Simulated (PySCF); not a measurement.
Order these species by their calculated properties.

Species are written as SMILES; each is one conformer at its optimised geometry, gas phase, non-relativistic unless stated; the electronic structure was computed with PySCF and density fitting.

Dipoles, sizes and rotational constants follow the conformer. The torsions of the flexible species, by atom-mapped SMILES:
- `[CH:1]#[C:2][P@@+:3]([CH:4]=[CH2:5])([CH2:6][CH3:7])[CH:8]1[CH2:9][CH2:10]1`: C2–P3–C4–C5 -8°, C2–P3–C6–C7 62°, C2–P3–C8–C9 93°
- `[NH2:1][C:2](=[S:3])[c:4]1[cH:5][cH:6][cH:7][n:8][cH:9]1`: N1–C2–C4–C5 155°, H–N1–C2–S3 175°, H–N1–C2–S3 1°
- `[CH3:1][CH2:2][C@:3]1([SiH3:4])[CH:5]=[CH:6][O:7][SiH2:8]1`: C1–C2–C3–Si4 173°
- `[NH2:1][c:2]1[cH:3][s:4][c:5]2[cH:6][cH:7][nH:8][c:9]12`: H–N1–C2–C3 144°, H–N1–C2–C3 16°
- `[CH3:1][c:2]1[cH:3][c:4]([CH3:5])[c:6]([CH:7]([CH3:8])[CH3:9])[p-:10]1`: C4–C6–C7–C8 -93°
- `[H]/[N:10]=[CH:9]/[C:8]#[C:7][CH2:6][C:4]([CH2:3][CH:2]=[CH2:1])=[CH2:5]`: C1–C2–C3–C4 114°, C2–C3–C4–C5 108°, C3–C4–C6–C7 -70°
- `[F:1][SiH2:2]/[CH:3]=[C:4](\[SiH3:5])[O:6][CH2:7][SiH3:8]`: F1–Si2–C3–C4 180°, C3–C4–O6–C7 0°, C4–O6–C7–Si8 180°
- `[CH2:1]=[CH:2]/[CH:3]=[CH:4]\[c:5]1[cH:6][n:7][s:8][n:9]1`: C1–C2–C3–C4 180°, C3–C4–C5–C6 180°
- `[CH3:1][CH2:2][Si@@H:3]1[CH2:4][SiH2:5][C@H:6]1[CH2:7][C:8]#[N:9]`: C1–C2–Si3–C4 -73°, Si5–C6–C7–C8 173°
- `[CH:1]#[C:2][CH2:3][P@+:4]([CH3:5])([C:6]#[C:7][CH3:8])[CH2:9][CH3:10]`: C2–C3–P4–C5 -63°, C3–P4–C9–C10 59°

The conformers of `[H]/N=C\C=C1\CC[SiH2][SiH2]C1` aren't listed.

(1) Rank by smallest rotational constant, lowest first (GFN2-xTB).
A. `NC(=S)c1cccnc1` (C6H6N2S)
B. `[SiH2](/C=C(\[SiH3])OC[SiH3])F` (C3H11FOSi3)
C. `[H]/N=C/C#CCC(=C)CC=C` (C9H11N)
D. `C#C[P@@+](C=C)(CC)C1CC1` ([C9H14P]+)
E. `CC[C@]1([SiH3])C=CO[SiH2]1` (C5H12OSi2)
F. `Cl` (HCl)
G. `Nc1csc2cc[nH]c12` (C6H6N2S)
H. `Cc1cc(C)c(C(C)C)[p-]1` ([C9H14P]-)

(2) Give the two extremes of that set in cm⁻¹.

(3) Rank by HOMO energy, lowest first (PBE0/pcSseg-1 at GFN2-xTB geometries).
A. `[H]/N=C\C=C1\CC[SiH2][SiH2]C1` (C6H13NSi2)
B. `[H]/N=C/C#CCC(=C)CC=C` (C9H11N)
C. `[SiH3]CO/C(=C/[SiH2]F)[SiH3]` (C3H11FOSi3)
D. `C=C/C=C\c1cnsn1` (C6H6N2S)
E. `C1C([P@+](C#C)(C=C)CC)C1` ([C9H14P]+)
F. `CC[Si@@H]1C[SiH2][C@H]1CC#N` (C6H13NSi2)
G. `Cl` (HCl)

(4) Give the two extremes of that set in hartree.

(5) Rank by dipole moment, lowest first (PBE0/pcSseg-1 at GFN2-xTB geometries).
A. `[H]/N=C/C#CCC(=C)CC=C` (C9H11N)
B. `CC[C@]1([SiH3])C=CO[SiH2]1` (C5H12OSi2)
C. `NC(=S)C1=CC=CN=C1` (C6H6N2S)
D. `Cl` (HCl)

(6) Give the two extremes of that set in atomic units.

(7) Rank by HOMO–LUMO gap, lowest first (PBE0/pcSseg-1 at GFN2-xTB geometries).
A. `O(C[SiH3])/C([SiH3])=C/[SiH2]F` (C3H11FOSi3)
B. `C=C/C=C\c1cnsn1` (C6H6N2S)
C. `Cl` (HCl)
D. `C#CC[P@+](C)(C#CC)CC` ([C9H14P]+)
E. `[H]/N=C/C#CCC(=C)CC=C` (C9H11N)

## Answers

(1) B (0.394 GHz), C (0.546 GHz), H (0.658 GHz), A (0.759 GHz), D (0.820 GHz), G (0.920 GHz), E (1.071 GHz), F (316.280 GHz).

(2) `F[SiH2]/C=C(\[SiH3])OC[SiH3]`: 0.0131 cm⁻¹; `Cl` (hydrogen chloride): 10.5500 cm⁻¹.

(3) E (-12.70 eV), G (-9.41 eV), F (-7.83 eV), B (-7.41 eV), C (-7.19 eV), A (-6.87 eV), D (-6.64 eV).

(4) `C#C[P@@+](C=C)(CC)C1CC1`: -0.467 Eh; `C=C/C=C\c1cnsn1`: -0.244 Eh.

(5) B (1.23 D), D (1.46 D), A (1.88 D), C (2.52 D).

(6) `CC[C@]1([SiH3])C=CO[SiH2]1`: 0.48 au; `NC(=S)c1cccnc1`: 0.99 au.

(7) B (4.52 eV), E (6.25 eV), A (6.61 eV), D (7.22 eV), C (9.78 eV).

Timing: 12 timed runs behind this (PBE0/pcSseg-1 NMR shielding; inputs of 2 to 24 atoms) took 1.1 s to 2.9 min of wall time each (median 66 s), on one thread of various AMD EPYC, Arm Neoverse and Intel Xeon processors (where recorded). Some hosts were shared, so the times are rough.
